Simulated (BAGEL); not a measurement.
# UHF/STO-3G (density fitting with qzvpp-jkfit) run of C3H6F (SMILES C[CH]CF)

Aim: the energy change on altering one bond length of C3H6F at UHF/STO-3G (density fitting with qzvpp-jkfit), from 2 runs. 

Program for the calculation: BAGEL 1.2.2.

### 1 Starting point

C3H6F has 10 atoms, charge 0, and is taken as a doublet. SMILES: `C[CH]CF`. The coordinates come from a PBE0-D4/def2-TZVP relaxation. This is one conformer, not always the lowest.

Bond lengths: C1–C2 1.480 Å, C2–C3 1.475 Å, C3–F4 1.396 Å, C1–H5 1.093 Å, C1–H6 1.101 Å, C1–H7 1.091 Å, C2–H8 1.083 Å, C3–H9 1.101 Å, C3–H10 1.093 Å. Some angles: C1–C2–C3 120.8°, C2–C3–F4 111.1°, C1–C2–H8 120.3°, C3–C2–H8 118.4°, C2–C1–H5 111.2°, C2–C1–H6 111.4°, C2–C1–H7 111.8°, C2–C3–H9 111.8°, C2–C3–H10 111.7°, F4–C3–H9 105.8°.

### 2 A single-point energy at UHF/STO-3G (density fitting with qzvpp-jkfit)

The input, job.json:

```json
{ "bagel" : [

{
  "title" : "molecule",
  "basis" : "sto-3g",
  "df_basis" : "qzvpp-jkfit",
  "angstrom" : true,
  "geometry" : [
    { "atom" : "C", "xyz" : [      -0.916700,       0.892800,       0.090400 ] },
    { "atom" : "C", "xyz" : [       0.440100,       0.386700,      -0.213200 ] },
    { "atom" : "C", "xyz" : [       0.782200,      -1.031900,      -0.000700 ] },
    { "atom" : "F", "xyz" : [      -0.130200,      -1.870900,      -0.642600 ] },
    { "atom" : "H", "xyz" : [      -1.685400,       0.200700,      -0.264300 ] },
    { "atom" : "H", "xyz" : [      -1.070700,       1.001600,       1.175400 ] },
    { "atom" : "H", "xyz" : [      -1.095300,       1.870400,      -0.359400 ] },
    { "atom" : "H", "xyz" : [       1.237200,       1.076300,      -0.463800 ] },
    { "atom" : "H", "xyz" : [       0.744100,      -1.307000,       1.064500 ] },
    { "atom" : "H", "xyz" : [       1.777900,      -1.269800,      -0.383600 ] }
  ]
},

{
  "title" : "uhf",
  "nopen" : 1
},

{
  "title" : "print",
  "file" : "orbitals.molden",
  "orbitals" : true
}

]}
```

Run with:

```console
BAGEL_NUM_THREADS=1 BAGEL job.json > job.out
```

What it wrote:

```text
* using 1 threads per process

  ===============================================================
  ===============================================================

  *** Geometry ***

  { "atom" : "C", "xyz" : [     -1.732312,      1.687147,      0.170831 ] },
  { "atom" : "C", "xyz" : [      0.831668,      0.730757,     -0.402890 ] },
  { "atom" : "C", "xyz" : [      1.478144,     -1.950008,     -0.001323 ] },
  { "atom" : "F", "xyz" : [     -0.246042,     -3.535489,     -1.214338 ] },
  { "atom" : "H", "xyz" : [     -3.184944,      0.379268,     -0.499455 ] },
  { "atom" : "H", "xyz" : [     -2.023330,      1.892750,      2.221184 ] },
  { "atom" : "H", "xyz" : [     -2.069817,      3.534544,     -0.679168 ] },
  { "atom" : "H", "xyz" : [      2.337969,      2.033912,     -0.876455 ] },
  { "atom" : "H", "xyz" : [      1.406145,     -2.469872,      2.011613 ] },
  { "atom" : "H", "xyz" : [      3.359744,     -2.399574,     -0.724899 ] },

  Number of auxiliary basis functions:      410

  Since a DF basis is specified, we compute 2- and 3-index integrals:
    o Being stored without compression. Storage requirement is 0.002 GB

  Number of basis functions:       26
  Number of electrons      :       33

    * METHOD: MOLECULE                             0.12

  *** Open-shell HF ***

  === Nuclear Repulsion ===
   121.8655290961

      * DIIS with orbital gradients will be used.

  === UHF iteration (sto-3g) ===
      0       -213.59994795          0.03489504           0.02
      1       -213.68404191          0.00837528           0.02
      2       -213.69037512          0.00232901           0.02
      3       -213.69125314          0.00073909           0.02
      4       -213.69152607          0.00009808           0.02
      5       -213.69158503          0.00003414           0.02
      6       -213.69160146          0.00001701           0.02
      7       -213.69160742          0.00000864           0.02
      8       -213.69160882          0.00000476           0.02
      9       -213.69160913          0.00000088           0.02
     10       -213.69160914          0.00000036           0.02
     11       -213.69160914          0.00000015           0.02
     12       -213.69160915          0.00000007           0.02
     13       -213.69160915          0.00000003           0.02
     14       -213.69160915          0.00000001           0.02
     15       -213.69160915          0.00000000           0.02
    * SCF iteration converged.

    * S^2 (UHF) is 0.7664

    * Permanent dipole moment:
           (   -0.251668,    -0.339817,    -0.227491) a.u.

    * METHOD: UHF                                  0.37

    * METHOD: PRINT                                0.00

  ===============================================================
```

Wall time 0.62 s (1 thread of Arm Neoverse V1, shared host).

### 3 The distorted shape at the same level

The input, hf.json:

```json
{ "bagel" : [

{
  "title" : "molecule",
  "basis" : "sto-3g",
  "df_basis" : "qzvpp-jkfit",
  "angstrom" : true,
  "geometry" : [
    { "atom" : "C", "xyz" : [   -0.905268,    0.975342,   -0.229205 ] },
    { "atom" : "C", "xyz" : [    0.451532,    0.469242,   -0.532805 ] },
    { "atom" : "C", "xyz" : [    0.793632,   -0.949358,   -0.320305 ] },
    { "atom" : "F", "xyz" : [   -0.118768,   -1.788358,   -0.962205 ] },
    { "atom" : "H", "xyz" : [   -1.673968,    0.283242,   -0.583905 ] },
    { "atom" : "H", "xyz" : [   -1.059268,    1.084142,    0.855795 ] },
    { "atom" : "H", "xyz" : [   -1.083868,    1.952942,   -0.679005 ] },
    { "atom" : "H", "xyz" : [    1.248632,    1.158842,   -0.783405 ] },
    { "atom" : "H", "xyz" : [    0.744100,   -1.307000,    1.064500 ] },
    { "atom" : "H", "xyz" : [    1.789332,   -1.187258,   -0.703205 ] }
  ]
},
{
  "title" : "uhf",
  "charge" : 0,
  "nopen" : 1
},
{
  "title" : "print",
  "file" : "orbitals.molden",
  "orbitals" : true
}

]}
```

Run with:

```console
BAGEL_NUM_THREADS=1 BAGEL hf.json > hf.out
```

What it wrote:

```text
* using 1 threads per process

  ===============================================================
  ===============================================================

  *** Geometry ***

  { "atom" : "C", "xyz" : [     -1.710709,      1.843129,     -0.433135 ] },
  { "atom" : "C", "xyz" : [      0.853272,      0.886739,     -1.006856 ] },
  { "atom" : "C", "xyz" : [      1.499747,     -1.794027,     -0.605289 ] },
  { "atom" : "F", "xyz" : [     -0.224439,     -3.379507,     -1.818304 ] },
  { "atom" : "H", "xyz" : [     -3.163341,      0.535250,     -1.103421 ] },
  { "atom" : "H", "xyz" : [     -2.001726,      2.048731,      1.617218 ] },
  { "atom" : "H", "xyz" : [     -2.048214,      3.690526,     -1.283133 ] },
  { "atom" : "H", "xyz" : [      2.359573,      2.189894,     -1.480421 ] },
  { "atom" : "H", "xyz" : [      1.406145,     -2.469872,      2.011613 ] },
  { "atom" : "H", "xyz" : [      3.381347,     -2.243592,     -1.328865 ] },

  Number of auxiliary basis functions:      410

  Since a DF basis is specified, we compute 2- and 3-index integrals:
    o Being stored without compression. Storage requirement is 0.002 GB

  Number of basis functions:       26
  Number of electrons      :       33

    * METHOD: MOLECULE                             0.12

  *** Open-shell HF ***

  === Nuclear Repulsion ===
   120.6325568762

      * DIIS with orbital gradients will be used.

  === UHF iteration (sto-3g) ===
      0       -213.54065041          0.03670629           0.02
      1       -213.62871459          0.01058362           0.02
      2       -213.63727492          0.00323311           0.02
      3       -213.63856664          0.00101916           0.02
      4       -213.63910010          0.00012073           0.02
      5       -213.63923095          0.00008438           0.02
      6       -213.63929837          0.00007596           0.02
      7       -213.63938956          0.00005649           0.02
      8       -213.63945028          0.00002312           0.02
      9       -213.63945574          0.00000491           0.02
     10       -213.63945607          0.00000265           0.02
     11       -213.63945619          0.00000155           0.02
     12       -213.63945623          0.00000065           0.02
     13       -213.63945624          0.00000016           0.02
     14       -213.63945624          0.00000007           0.02
     15       -213.63945624          0.00000004           0.02
     16       -213.63945624          0.00000002           0.02
     17       -213.63945624          0.00000001           0.02
     18       -213.63945624          0.00000001           0.02
     19       -213.63945624          0.00000001           0.02
    * SCF iteration converged.

    * S^2 (UHF) is 0.7901

    * Permanent dipole moment:
           (   -0.236959,    -0.367100,    -0.152163) a.u.

    * METHOD: UHF                                  0.42

    * METHOD: PRINT                                0.00

  ===============================================================
```

Wall time 0.66 s (1 thread of Arm Neoverse V1, shared host).

### 4 Summary of results

Level: UHF/STO-3G (density fitting with qzvpp-jkfit).

```
                                                         quantity          value
                                        first shape: total energy  -213.69161 Eh
                                       first shape: dipole moment         1.22 D
                                                first shape: ⟨S²⟩          0.766
                                    distorted shape: total energy  -213.63946 Eh
                                   distorted shape: dipole moment         1.18 D
                                            distorted shape: ⟨S²⟩          0.790
energy change with the C3–H9 bond stretched from 1.101 to 1.431 Å       1.419 eV
```

With the C3–H9 bond stretched from 1.101 to 1.431 Å the energy rises by 1.42 eV (33 kcal/mol). The first shape isn't relaxed at this level, so the change isn't measured from a minimum. The minimal basis adds a large error of its own.
